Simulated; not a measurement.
in.yaml

```yaml
crystal:
  periodic: [false, false, false]
  atoms:
    - {symbol: Ga, position_ang: [0.000000, 0.098964, 0.771595]}
    - {symbol: P, position_ang: [0.000000, 0.376024, -1.409922]}
    - {symbol: O, position_ang: [0.000000, -1.121443, -0.768476]}
    - {symbol: H, position_ang: [0.000000, -0.599735, 2.150715]}
basis:
  gaussian: {orbitals: cc-pVDZ}
magnetization: {spin_polarized: false, initial_magnetization: 3}
hamiltonian: {xc: r2scan}
correlation: {active_space: {window: {electrons: 5, orbitals: 5}}}
accuracy: high
scf: {lower_state_search: off}
```

```sh
$ dft run in.yaml --threads 1 --pin off --events-out ev --progress --plain --max-ram 2393MiB
```

(1) One thing in this input was set wrong on purpose, beside settings that are merely unusual. What is the gravest fault, and what does the program do?

## Answers

(1) Active space on a functional. How the run ends: refused.
```
Error: invalid value for `correlation.active_space`: it starts from restricted Hartree–Fock orbitals; set hamiltonian.xc: hf without magnetization.spin_polarized
```

The run behind this (4 atoms in its input) lasted 0.03 s of wall time on one thread of Arm Neoverse V1. The host was shared with other jobs. The program was a development build.
